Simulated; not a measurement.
The gradient vanishes at this geometry of PH3 (point group D3h).

```xyz
4

P      0.0000     0.0000     0.0000
H      1.3807     0.0000     0.0000
H     -0.6904     1.1957     0.0000
H     -0.6904    -1.1957     0.0000
```
Charge 0, spin multiplicity 1.

Problem. A frequency calculation with frozen-core MP2/6-31G*, restricted as run follows. What does it show?

Solution. First-order saddle, 1147i cm⁻¹. Harmonic wavenumbers (cm⁻¹): 1147i, 1057, 1057, 2689, 2772, 2772. The lowest imaginary mode moves mainly H2, H3, H4. Stepping along it and relaxing lowers the energy by 148.1 kJ/mol: the bonds are kept, in a shape that is pyramidal, angles summing to 284° (that point against this one: sorted bond angles differing by up to 25°), and the point group is then C3v (minimum).
